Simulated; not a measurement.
Born–Oppenheimer molecular dynamics of CH8OSi (11 atoms, charge 0, multiplicity 1). It starts at the highest image of a converged band. Of that band: Neighbouring images differ by up to 1.4 eV, so the band resolves the path poorly. A vibrational analysis at the climbing image gives one clearly imaginary mode, 1226i cm⁻¹: a first-order saddle point.

All numbers below come from an electronic-structure code, RKS BLYP-D4/6-31G*.

* ensemble: NVE (velocity Verlet)
* time step: 0.5 fs
* steps asked: 200
* starting velocities drawn for: 100 K
* seed: 3516

Frames 1 fs apart, positions in Å, forces in eV/Å.

Velocities at 85 fs (Å/ps):

```
Si -2.38 2.15 4.02
O 5.70 5.69 -4.71
C -8.61 1.96 1.50
H -20.69 -5.11 -6.81
H -3.28 1.05 2.93
H -4.03 9.35 -4.45
H -12.05 -0.66 -1.37
H 2.60 -7.50 10.18
H -2.28 2.30 25.71
H 64.79 -96.31 -40.07
H 53.42 -76.58 -41.16
```

```xyz
11
Properties=species:S:1:pos:R:3:forces:R:3 time_fs=85 energy_less_start_eV=-1.460 T=1356
Si -0.174 0.226 0.351 0.74 0.38 -3.12
O 0.045 -0.195 1.868 0.92 0.20 2.39
C -1.072 -0.283 2.688 -0.78 -1.42 0.80
H -1.795 -0.994 2.200 -0.08 0.21 0.65
H -0.731 -0.681 3.673 -0.46 0.13 -0.24
H -1.547 0.685 2.811 -0.41 0.52 0.31
H 1.294 0.318 0.127 0.07 -0.04 -1.03
H -0.764 1.555 -0.125 -0.12 -0.34 0.51
H -0.962 -0.918 -0.262 0.11 0.35 -0.27
H 5.116 -7.908 -2.302 1.39 -1.79 -0.91
H 4.722 -7.401 -2.045 -1.39 1.79 0.91
11
Properties=species:S:1:pos:R:3:forces:R:3 time_fs=86 energy_less_start_eV=-1.517 T=1403
Si -0.176 0.228 0.354 0.69 0.36 -3.23
O 0.051 -0.190 1.864 0.49 0.04 3.06
C -1.081 -0.282 2.690 -0.65 -1.31 0.43
H -1.816 -0.998 2.197 0.22 0.44 0.75
H -0.737 -0.679 3.674 -0.48 0.15 -0.29
H -1.553 0.697 2.808 -0.30 0.27 0.29
H 1.282 0.317 0.120 0.21 -0.03 -1.07
H -0.762 1.546 -0.112 -0.21 -0.15 0.43
H -0.963 -0.914 -0.237 0.02 0.25 -0.38
H 5.186 -8.011 -2.345 0.36 -0.46 -0.23
H 4.770 -7.471 -2.082 -0.36 0.46 0.23
11
Properties=species:S:1:pos:R:3:forces:R:3 time_fs=87 energy_less_start_eV=-1.513 T=1400
Si -0.178 0.231 0.356 0.71 0.28 -3.23
O 0.058 -0.184 1.862 0.11 -0.11 3.56
C -1.091 -0.282 2.692 -0.56 -0.92 0.11
H -1.834 -0.998 2.200 0.40 0.54 0.74
H -0.747 -0.676 3.673 -0.43 0.12 -0.22
H -1.562 0.711 2.808 -0.14 -0.08 0.25
H 1.273 0.316 0.104 0.29 -0.03 -1.07
H -0.762 1.536 -0.095 -0.31 0.07 0.34
H -0.965 -0.908 -0.216 -0.07 0.13 -0.48
H 5.260 -8.119 -2.391 -0.64 0.84 0.40
H 4.814 -7.535 -2.117 0.64 -0.84 -0.40
11
Properties=species:S:1:pos:R:3:forces:R:3 time_fs=88 energy_less_start_eV=-1.493 T=1385
Si -0.180 0.233 0.358 0.80 0.17 -3.12
O 0.064 -0.178 1.862 -0.21 -0.22 3.85
C -1.101 -0.282 2.694 -0.43 -0.35 -0.15
H -1.849 -0.992 2.211 0.44 0.49 0.61
H -0.761 -0.672 3.670 -0.33 0.05 -0.04
H -1.572 0.725 2.810 0.02 -0.42 0.19
H 1.266 0.314 0.077 0.28 -0.03 -1.02
H -0.765 1.526 -0.075 -0.40 0.30 0.25
H -0.967 -0.901 -0.200 -0.16 0.01 -0.57
H 5.328 -8.220 -2.433 -1.10 1.45 0.66
H 4.864 -7.608 -2.156 1.10 -1.45 -0.66
11
Properties=species:S:1:pos:R:3:forces:R:3 time_fs=89 energy_less_start_eV=-1.548 T=1431
Si -0.181 0.235 0.358 0.93 0.03 -2.92
O 0.070 -0.173 1.864 -0.47 -0.30 3.92
C -1.111 -0.283 2.697 -0.21 0.25 -0.30
H -1.860 -0.982 2.227 0.33 0.31 0.37
H -0.778 -0.667 3.667 -0.19 -0.04 0.18
H -1.582 0.734 2.814 0.14 -0.64 0.14
H 1.262 0.313 0.041 0.18 -0.04 -0.93
H -0.772 1.520 -0.053 -0.47 0.50 0.17
H -0.971 -0.893 -0.190 -0.23 -0.07 -0.62
H 5.386 -8.307 -2.470 -1.05 1.40 0.61
H 4.925 -7.694 -2.201 1.05 -1.40 -0.61
11
Properties=species:S:1:pos:R:3:forces:R:3 time_fs=90 energy_less_start_eV=-1.661 T=1527
Si -0.183 0.238 0.357 1.06 -0.08 -2.68
O 0.076 -0.167 1.869 -0.69 -0.34 3.77
C -1.121 -0.283 2.698 0.14 0.79 -0.31
H -1.867 -0.969 2.247 0.10 0.01 0.05
H -0.798 -0.663 3.665 -0.05 -0.12 0.39
H -1.590 0.738 2.820 0.20 -0.70 0.09
H 1.259 0.310 -0.005 0.01 -0.04 -0.79
H -0.784 1.518 -0.029 -0.50 0.60 0.11
H -0.977 -0.886 -0.185 -0.26 -0.11 -0.64
H 5.434 -8.380 -2.500 -0.49 0.66 0.28
H 4.995 -7.793 -2.252 0.49 -0.66 -0.28
11
Properties=species:S:1:pos:R:3:forces:R:3 time_fs=91 energy_less_start_eV=-1.728 T=1584
Si -0.183 0.240 0.355 1.13 -0.16 -2.42
O 0.082 -0.162 1.876 -0.88 -0.35 3.45
C -1.131 -0.283 2.700 0.60 1.15 -0.16
H -1.874 -0.956 2.267 -0.19 -0.34 -0.29
H -0.818 -0.660 3.667 0.05 -0.16 0.48
H -1.597 0.734 2.826 0.18 -0.58 0.06
H 1.256 0.308 -0.057 -0.20 -0.05 -0.61
H -0.800 1.521 -0.004 -0.46 0.59 0.10
H -0.986 -0.880 -0.186 -0.24 -0.10 -0.60
H 5.478 -8.449 -2.529 0.58 -0.79 -0.32
H 5.069 -7.897 -2.305 -0.58 0.79 0.32
11
Properties=species:S:1:pos:R:3:forces:R:3 time_fs=92 energy_less_start_eV=-1.736 T=1594
Si -0.184 0.243 0.353 1.11 -0.18 -2.16
O 0.086 -0.157 1.885 -1.04 -0.34 3.00
C -1.141 -0.282 2.702 1.07 1.21 0.10
H -1.883 -0.947 2.285 -0.40 -0.61 -0.58
H -0.837 -0.658 3.674 0.11 -0.15 0.42
H -1.602 0.726 2.833 0.10 -0.31 0.04
H 1.252 0.305 -0.116 -0.40 -0.04 -0.41
H -0.820 1.530 0.022 -0.36 0.45 0.11
H -0.997 -0.875 -0.194 -0.18 -0.03 -0.53
H 5.527 -8.524 -2.559 1.47 -2.01 -0.78
H 5.138 -7.995 -2.355 -1.47 2.01 0.78
11
Properties=species:S:1:pos:R:3:forces:R:3 time_fs=93 energy_less_start_eV=-1.831 T=1673
Si -0.184 0.245 0.349 0.99 -0.15 -1.89
O 0.091 -0.152 1.896 -1.17 -0.31 2.47
C -1.150 -0.280 2.703 1.38 0.90 0.36
H -1.895 -0.943 2.297 -0.42 -0.69 -0.71
H -0.855 -0.658 3.684 0.12 -0.09 0.23
H -1.606 0.714 2.840 -0.04 0.08 0.02
H 1.244 0.302 -0.179 -0.56 -0.03 -0.19
H -0.844 1.544 0.049 -0.21 0.23 0.13
H -1.009 -0.871 -0.206 -0.10 0.07 -0.42
H 5.589 -8.618 -2.598 1.09 -1.50 -0.55
H 5.194 -8.074 -2.398 -1.09 1.50 0.55
11
Properties=species:S:1:pos:R:3:forces:R:3 time_fs=94 energy_less_start_eV=-1.922 T=1751
Si -0.184 0.248 0.346 0.78 -0.10 -1.60
O 0.094 -0.148 1.908 -1.27 -0.27 1.90
C -1.158 -0.277 2.705 1.45 0.32 0.52
H -1.911 -0.945 2.302 -0.20 -0.53 -0.67
H -0.872 -0.659 3.697 0.11 -0.02 -0.02
H -1.611 0.703 2.847 -0.18 0.47 0.01
H 1.230 0.298 -0.243 -0.66 -0.01 0.01
H -0.870 1.560 0.077 -0.03 -0.03 0.15
H -1.022 -0.865 -0.222 0.00 0.17 -0.29
H 5.662 -8.725 -2.641 -0.05 0.06 0.02
H 5.240 -8.139 -2.436 0.05 -0.06 -0.02
11
Properties=species:S:1:pos:R:3:forces:R:3 time_fs=95 energy_less_start_eV=-1.907 T=1739
Si -0.183 0.250 0.341 0.51 -0.05 -1.29
O 0.097 -0.143 1.922 -1.34 -0.22 1.32
C -1.165 -0.274 2.707 1.29 -0.29 0.57
H -1.928 -0.953 2.301 0.18 -0.21 -0.52
H -0.888 -0.659 3.709 0.09 0.04 -0.26
H -1.617 0.697 2.855 -0.28 0.73 -0.01
H 1.210 0.294 -0.307 -0.70 0.01 0.20
H -0.896 1.575 0.106 0.15 -0.27 0.15
H -1.036 -0.859 -0.241 0.10 0.26 -0.16
H 5.734 -8.832 -2.684 -0.86 1.20 0.40
H 5.286 -8.205 -2.474 0.86 -1.20 -0.40
11
Properties=species:S:1:pos:R:3:forces:R:3 time_fs=96 energy_less_start_eV=-1.874 T=1711
Si -0.182 0.252 0.336 0.21 0.00 -0.94
O 0.099 -0.139 1.936 -1.38 -0.17 0.76
C -1.170 -0.272 2.710 0.98 -0.66 0.53
H -1.945 -0.962 2.296 0.55 0.14 -0.32
H -0.903 -0.660 3.719 0.08 0.08 -0.41
H -1.626 0.698 2.862 -0.28 0.73 -0.06
H 1.184 0.290 -0.370 -0.65 0.03 0.36
H -0.921 1.588 0.138 0.31 -0.47 0.13
H -1.048 -0.849 -0.261 0.18 0.33 -0.03
H 5.798 -8.928 -2.723 -1.12 1.58 0.50
H 5.340 -8.282 -2.516 1.12 -1.58 -0.50
```

Of the whole run (100 fs, mean temperature of the second half 1550 K): The conserved energy stayed within 0.21 meV per atom of its start (net change 0.15 meV per atom), so the integration is sound. The kinetic energy rose, since the run started high on the potential surface and went downhill. It ends in pieces (CH6OSi + H2), so much of that is their flight and rotation, not heat. A run of 0.1 ps of so small a system gives no equilibrium averages. The orbitals stay closed-shell, which can raise the energy where a bond breaks towards radicals; this wasn't checked here.

Time of the run: 6.5 min on 1 thread of Arm Neoverse V1, on a shared host, peak memory 0.12 GiB.
